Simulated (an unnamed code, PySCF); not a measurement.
Gas-phase reaction in SMILES: Cc1cccs1 + 5 C (CH4) + S (H2S) -> 2 C=C (C2H4) [ethene] + 2 CC (C2H6) [ethane] + 2 CS (CH4S) [methanethiol]
Structures are relaxed separately at B3LYP-D3(BJ)/def2-TZVP in the unnamed code. Frequencies are from the unnamed code or PySCF. Unstable Hartree-Fock reference: Cc1cccs1.

Wanted: bond separation energy (enthalpy at 298 K, with B3LYP-D3(BJ) rigid-rotor harmonic-oscillator terms), in kcal/mol. Correlated levels leave the core frozen unless marked. Spin-orbit coupling is left out. No relativistic terms. CBS marks a two-point X^-3 extrapolation of the correlation energy; Hartree-Fock from the larger set. [CCSD(T)-MP2]/basis is that difference in the basis named.

From measured enthalpies of formation at 298 K: 48.1 kcal/mol (Cc1cccs1 20.0, CRC Handbook; C (CH4) -17.8, ATcT 1.112; C=C (C2H4) 12.6, ATcT 1.112; CC (C2H6) -20.0, ATcT 1.112; CS (CH4S) -5.5, G2/97 table; S (H2S) -4.9, G2/97 table). It holds spin-orbit effects, which the calculations lack, and core correlation, which the frozen-core levels lack. This is an older compilation, not checked against later work.

```csv
level,program,bond separation energy (kcal/mol),error against measurement
HF/cc-pV(T+d)Z,unnamed code,35.8,-12.3
HF/cc-pwCVTZ,unnamed code,35.8,-12.3
RI-HF/cc-pV(Q+d)Z,unnamed code,35.7,-12.4
revPBE-D3(BJ)/def2-TZVPD,unnamed code + dftd3,51.2,3.1
r2SCAN/def2-TZVPD,unnamed code,53.0,4.9
B3LYP-D4/def2-TZVPD,unnamed code + dftd4,48.3,0.2
PBE0/STO-3G,unnamed code,60.4,12.3
PBE0/6-31G*,unnamed code,48.2,0.1
PBE0-D3(BJ)/def2-TZVPD,unnamed code + dftd3,49.9,1.8
PBE0/def2-TZVPD,unnamed code,49.0,0.9
BHLYP/def2-TZVPD,unnamed code,42.8,-5.3
r2SCANh-D4/def2-TZVPD,unnamed code + dftd4,52.5,4.4
RPA@PBE/cc-pV(T+d)Z,unnamed code,43.8,-4.3
MP2/aug-cc-pV(D+d)Z,unnamed code,54.4,6.3
MP2/aug-cc-pV(T+d)Z,unnamed code,56.5,8.4
RI-MP2/aug-cc-pV(T+d)Z,unnamed code,56.6,8.5
SCS-MP2/aug-cc-pV(D+d)Z,unnamed code,47.7,-0.4
SCS-MP2/cc-pV(D+d)Z,unnamed code,49.2,1.1
CCSD/STO-3G,unnamed code,47.0,-1.1
CCSD(T)/cc-pV(T+d)Z,unnamed code,46.8,-1.3
"RI-MP2/CBS(cc-pV(T+d)Z,cc-pV(Q+d)Z)+[CCSD(T)-MP2]/cc-pV(T+d)Z",unnamed code,47.5,-0.6
```
